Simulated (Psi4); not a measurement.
# C4H6O2 (methyl acrylate): TPSS/6-31G(d) (spherical functions)

Aim: the energy change on altering one bond length of C4H6O2 (methyl acrylate) at TPSS/6-31G* (spherical functions), from 2 runs. 

The calculation is run with Psi4 1.11.

4 further runs of the same task are left out: 3 that didn't finish, 1 set aside as unsound or not needed.

**1. Starting point**

The species is C4H6O2 (12 atoms), meant as a singlet with charge 0. SMILES: `C=CC(=O)OC`. The coordinates come from a PBE0-D4/def2-TZVP relaxation. This is one conformer, not always the lowest.

Bond lengths: C1–C2 1.325 Å, C2–C3 1.478 Å, C3–O4 1.203 Å, C3–O5 1.341 Å, O5–C6 1.423 Å, C1–H7 1.084 Å, C1–H8 1.083 Å, C2–H9 1.084 Å, C6–H10 1.091 Å, C6–H11 1.088 Å, C6–H12 1.091 Å. Some angles: C1–C2–C3 120.5°, C2–C3–O4 125.8°, C2–C3–O5 110.7°, O4–C3–O5 123.5°, C3–O5–C6 115.1°, C1–C2–H9 122.5°, C3–C2–H9 117.0°, C2–C1–H7 120.1°, C2–C1–H8 121.6°, O5–C6–H10 110.6°.

**2. Energy and gradient at TPSS/6-31G(d) (spherical functions)**

The input, c4h6o2.py:

```python
import psi4

psi4.set_memory(1600000000)
psi4.set_num_threads(1)
psi4.set_output_file('run.log', False)

molecule = psi4.geometry("""
0 1
C     -4.13547665     2.21759361     0.06273891
C     -1.69697406     2.01936134     0.59979907
C     -0.25001077    -0.23905035    -0.18122474
O     -1.08300204    -2.02503052    -1.31600527
O      2.16864970    -0.04856596     0.54934338
C      3.72842964    -2.13501258    -0.11395049
H     -5.08808759     0.71696209    -0.95733525
H     -5.22622657     3.85768691     0.61926325
H     -0.67293147     3.47369456     1.61495995
H      3.77623971    -2.38332259    -2.16014593
H      5.60284899    -1.68809235     0.60149983
H      3.02186105    -3.87091499     0.74549696
units bohr
symmetry c1
""")

psi4.set_options({
    'basis': '6-31G*',
    'puream': True,
    'e_convergence': 1e-09,
    'd_convergence': 1e-08,
    'scf_type': 'pk',
    'dft_radial_points': 99,
    'dft_spherical_points': 590,
})

energy_value, wavefunction = psi4.gradient('tpss', return_wfn=True)
psi4.oeprop(wavefunction, 'WIBERG_LOWDIN_INDICES', 'MULLIKEN_CHARGES', 'LOWDIN_CHARGES')
print('gradient / Eh bohr^-1')
print(energy_value.np.round(6))
print(f'energy = {wavefunction.energy():.10f} Eh')
```

Command:

```bash
$ python c4h6o2.py
```

run.log:

```text
[...]
  Running in c1 symmetry.
[...]
  Nuclear repulsion =  228.790797144461465
[...]
  Multiplicity = 1
[...]
  Nalpha       = 23
  Nbeta        = 23
[...]
    Number of basis functions: 96
[...]
   @RKS iter   1:  -306.14827649747383   -2.49899e-01   8.98267e-03 ADIIS/DIIS
[...]
   @RKS iter  13:  -306.50750610906977   -4.88853e-12   6.42190e-09 DIIS
[...]
    Orbital Energies [Eh]
    ---------------------
    Doubly Occupied:
       1A    -18.941656     2A    -18.881398     3A    -10.108454
       4A    -10.044960     5A    -10.007512     6A    -10.006543
       7A     -1.032204     8A     -0.941954     9A     -0.735679
      10A     -0.674122    11A     -0.573310    12A     -0.501713
      13A     -0.467747    14A     -0.434616    15A     -0.426990
      16A     -0.393894    17A     -0.372063    18A     -0.357281
      19A     -0.341899    20A     -0.308100    21A     -0.258265
      22A     -0.248742    23A     -0.224157
[...]
  @RKS Final Energy:  -306.50750610906977
   => Energetics <=
    Nuclear Repulsion Energy =            228.7907971444614645
    One-Electron Energy =                -869.7779340600748128
    Two-Electron Energy =                 375.6951587943586901
    DFT Exchange-Correlation Energy =     -41.2155279878151717
    Empirical Dispersion Energy =           0.0000000000000000
    VV10 Nonlocal Energy =                  0.0000000000000000
    Total Energy =                       -306.5075061090697659
[...]
 Multipole Moments:
 ------------------------------------------------------------------------------------
     Multipole            Electronic (a.u.)      Nuclear  (a.u.)        Total (a.u.)
 ------------------------------------------------------------------------------------
 L = 1.  Multiply by 2.5417464519 to convert [e a0] to [Debye]
 Dipole X            :         -0.7115525            1.0318758            0.3203234
 Dipole Y            :         -0.0296090            0.4183176            0.3887086
 Dipole Z            :         -0.2009065            0.4841016            0.2831951
 Magnitude           :                                                    0.5778416
[...]
  -Total Gradient:
     Atom            X                  Y                   Z
    ------   -----------------  -----------------  -----------------
       1        0.014413305597    -0.001524722777     0.002983611354
       2       -0.013622434970    -0.002079371679    -0.004625262028
       3        0.003345555750    -0.021037070875    -0.009948364850
       4        0.014444420586     0.030414527494     0.019399535284
       5       -0.014072891583    -0.013386967212    -0.010546325888
       6       -0.006196350437     0.008518124985     0.002739542716
       7        0.002265924591     0.001998173966     0.001625265513
       8        0.002792448832    -0.002513895522    -0.000561164995
       9       -0.001787016014    -0.002762621818    -0.001883615199
      10        0.000047527825     0.000447347522     0.003796692499
      11       -0.003043839363    -0.001238139653    -0.001433796741
      12        0.001424861053     0.003165847158    -0.001542513265
[...]
  Mulliken Charges: (a.u.)
   Center  Symbol    Alpha    Beta     Spin     Total
       1     C     3.16326  3.16326  0.00000 -0.32653
       2     C     3.07603  3.07603  0.00000 -0.15207
       3     C     2.72418  2.72418  0.00000  0.55164
       4     O     4.21984  4.21984  0.00000 -0.43968
       5     O     4.21619  4.21619  0.00000 -0.43238
       6     C     3.12356  3.12356  0.00000 -0.24711
       7     H     0.40628  0.40628  0.00000  0.18744
       8     H     0.41687  0.41687  0.00000  0.16627
       9     H     0.41690  0.41690  0.00000  0.16620
      10     H     0.41111  0.41111  0.00000  0.17777
      11     H     0.41462  0.41462  0.00000  0.17075
[...]
```

The script printed:

```text
gradient / Eh bohr^-1
[[ 1.4413e-02 -1.5250e-03  2.9840e-03]
 [-1.3622e-02 -2.0790e-03 -4.6250e-03]
 [ 3.3460e-03 -2.1037e-02 -9.9480e-03]
 [ 1.4444e-02  3.0415e-02  1.9400e-02]
 [-1.4073e-02 -1.3387e-02 -1.0546e-02]
 [-6.1960e-03  8.5180e-03  2.7400e-03]
 [ 2.2660e-03  1.9980e-03  1.6250e-03]
 [ 2.7920e-03 -2.5140e-03 -5.6100e-04]
 [-1.7870e-03 -2.7630e-03 -1.8840e-03]
 [ 4.8000e-05  4.4700e-04  3.7970e-03]
 [-3.0440e-03 -1.2380e-03 -1.4340e-03]
 [ 1.4250e-03  3.1660e-03 -1.5430e-03]]
energy = -306.5075061091 Eh
```

Run time: 87 s. Hardware: 1 thread of Intel Xeon Platinum 8488C (Sapphire Rapids), shared host; peak memory 0.87 GiB.

**3. The distorted shape, same level**

The input, job.dat:

```
memory 1600 mb

molecule mol {
  0 1
  C     -2.122274     1.315277     0.123283
  C     -0.831874     1.210377     0.407483
  C     -0.066174     0.015277    -0.005817
  O     -0.573100    -1.071600    -0.696400
  O      1.213726     0.116077     0.380783
  C      2.039126    -0.988023     0.029783
  H     -2.626374     0.521177    -0.416517
  H     -2.699474     2.183177     0.417783
  H     -0.289974     1.979977     0.944683
  H      2.064426    -1.119423    -1.053017
  H      3.031026    -0.751523     0.408383
  H      1.665226    -1.906623     0.484583
  symmetry c1
}

set {
  reference            rks
  puream               true
  e_convergence        1e-09
  d_convergence        1e-08
  scf_type             pk
  dft_radial_points    99
  dft_spherical_points 590
}

result, w = gradient("tpss/6-31G*", return_wfn=True)
print_variables()
```

Command:

```bash
$ psi4 -n 1 job.dat job.out
```

job.out, cut to the lines that bear on the results:

```text
[...]
  Running in c1 symmetry.
[...]
  Nuclear repulsion =  223.570552885587631
[...]
  Multiplicity = 1
[...]
  Nalpha       = 23
  Nbeta        = 23
[...]
    Number of basis functions: 96
[...]
   @RKS iter   1:  -306.12254374449702   -4.66174e-01   9.03771e-03 ADIIS/DIIS
[...]
   @RKS iter  14:  -306.48414569221347   -1.36424e-12   1.87733e-09 DIIS
[...]
  @RKS Final Energy:  -306.48414569221347
   => Energetics <=
    Nuclear Repulsion Energy =            223.5705528855876310
    One-Electron Energy =                -859.4586451962061346
    Two-Electron Energy =                 370.4888940254137424
    DFT Exchange-Correlation Energy =     -41.0849474070086842
    Empirical Dispersion Energy =           0.0000000000000000
    VV10 Nonlocal Energy =                  0.0000000000000000
    Total Energy =                       -306.4841456922134739
[...]
 Multipole Moments:
[...]
  -Total Gradient:
     Atom            X                  Y                   Z
    ------   -----------------  -----------------  -----------------
       1        0.018057366107    -0.001731689555     0.003831711699
       2       -0.015242190991     0.010845838666     0.001585257194
       3        0.051657977430     0.092315888852     0.060885315823
       4       -0.052479406433    -0.107236789018    -0.068775370741
       5        0.006714080890    -0.004269993518    -0.000429728580
       6       -0.009793904138     0.012279265598     0.003733637298
       7        0.001494636723     0.002080218997     0.001465023503
       8        0.002556354681    -0.002769285873    -0.000753670472
       9       -0.003060555761    -0.001718321336    -0.001680690489
      10        0.001008623923    -0.000099773852     0.003158773720
      11       -0.003048301623    -0.001842624012    -0.001746442539
      12        0.002145703298     0.002151760403    -0.001268835112
[...]
```

Run time: 1.7 min. Hardware: 1 thread of Intel Xeon Platinum 8488C (Sapphire Rapids), shared host; peak memory 0.88 GiB.

**4. Summary of results**

Level: TPSS/6-31G* (spherical functions).

```
                                                         quantity          value
                                        first shape: total energy  -306.50751 Eh
                                       first shape: dipole moment         1.47 D
                                         first shape: HOMO energy       -6.10 eV
                                         first shape: LUMO energy       -1.75 eV
                                       first shape: HOMO–LUMO gap        4.35 eV
                            first shape: largest force on an atom     1.998 eV/Å
                                    distorted shape: total energy  -306.48415 Eh
                                   distorted shape: dipole moment         2.19 D
                                     distorted shape: HOMO energy       -5.62 eV
                                     distorted shape: LUMO energy       -2.23 eV
                                   distorted shape: HOMO–LUMO gap        3.39 eV
                        distorted shape: largest force on an atom     7.085 eV/Å
energy change with the C3–O4 bond stretched from 1.203 to 1.384 Å       0.636 eV
```

In words: With the C3–O4 bond stretched from 1.203 to 1.384 Å the energy rises by 0.64 eV (14.7 kcal/mol). The first shape isn't relaxed at this level, so the change isn't measured from a minimum. The largest force (first shape) is 2.00 eV/Å: the shape isn't a stationary point for this species at this level.
